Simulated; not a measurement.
in.yaml

```yaml
crystal:
  periodic: [false, false, false]
  atoms:
    - {symbol: Ga, position_ang: [0.000000, 0.014415, 1.238887]}
    - {symbol: As, position_ang: [0.000000, -0.033499, -1.189827]}
    - {symbol: H, position_ang: [0.000000, 1.367489, 2.035604]}
    - {symbol: H, position_ang: [0.000000, -1.366169, 1.989099]}
    - {symbol: H, position_ang: [0.000000, 1.491546, -1.281680]}
basis:
  gaussian: {orbitals: def2-SVP, fitting: {mean_field: def2-universal-jkfit}}
total_charge: 1
magnetization: {spin_polarized: true, initial_magnetization: 2}
correlation: {method: bccd_t, electrons: outside_noble_gas}
scf: {lower_state_search: full}
```

```sh
$ dft run in.yaml --threads 1 --pin off --events-out ev --progress --plain --max-ram 2393MiB
```

The program prints:

```
586 factors; integrals over basis functions are off by at most 3.8e-1 eV
mean field evaluation 1: about -113153.6023 eV, gradient 8.0e0 eV
mean field evaluation 2: about -113154.2949 eV, gradient 2.8e0 eV
mean field evaluation 4: about -113154.4217 eV, gradient 5.1e-1 eV
mean field evaluation 8: about -113153.6025 eV, gradient 8.0e0 eV
mean field evaluation 16: about -113152.2937 eV, gradient 1.5e1 eV
mean field evaluation 32: about -113150.2527 eV, gradient 1.6e0 eV
mean field evaluation 64: about -113152.2976 eV, gradient 3.2e-2 eV
mean field evaluation 96: about -113150.7002 eV, gradient 5.2e-2 eV
mean field -113154.43177353 eV, -4158.3486688485 hartree, gradient 4.9e-6 eV, S^2 2.019070; 5 other end points of the search recorded, 0 dependent functions left out
determinant -113154.43177353 eV, -4158.3486688485 hartree, with singles and doubles -113159.09456120 eV, -4158.5200231348 hartree
determinant -113152.29762860 eV, -4158.2702404691 hartree, with singles and doubles -113157.13075160 eV, -4158.4478544632 hartree
determinant -113152.13901973 eV, -4158.2644117007 hartree, with singles and doubles -113157.04701402 eV, -4158.4447771638 hartree
28 core orbitals not correlated: weight in the atoms' cores, before any rotation towards them, 0.998 or more for the frozen orbitals, at most 0.002 for the correlated occupied ones
reference -113154.43177353 eV, -4158.3486688485 hartree; 6, 4 occupied and 45, 47 virtual orbitals, 586 factors
second order -3.64308696 eV of doubles, -0.00000000 eV of singles
cycle   1  -4.63521885 eV  change   -1.4e-1 eV  update   1.6e-2
cycle   2  -4.63724857 eV  change   -2.0e-3 eV  update   4.9e-3
cycle   3  -4.63889065 eV  change   -1.6e-3 eV  update   2.3e-3
cycle   4  -4.63951251 eV  change   -6.2e-4 eV  update   1.3e-3
cycle   5  -4.63969013 eV  change   -1.8e-4 eV  update   8.3e-4
cycle   6  -4.63973182 eV  change   -4.2e-5 eV  update   4.2e-4
cycle   7  -4.63973531 eV  change   -3.5e-6 eV  update   2.0e-4
cycle   8  -4.63968929 eV  change    4.6e-5 eV  update   1.0e-4
cycle   9  -4.63968762 eV  change    1.7e-6 eV  update   5.6e-5
cycle  10  -4.63969692 eV  change   -9.3e-6 eV  update   3.1e-5
cycle  11  -4.63969969 eV  change   -2.8e-6 eV  update   1.7e-5
cycle  12  -4.63969888 eV  change    8.1e-7 eV  update   8.3e-6
perturbative correction -0.11675899 eV, -0.0042908136 hartree
Total energy: -113159.18823139 eV, -4158.5234654511 hartree
```

Ran on 1 thread of Arm Neoverse V1, shared host: 11 s wall, 0.22 GiB peak host memory.
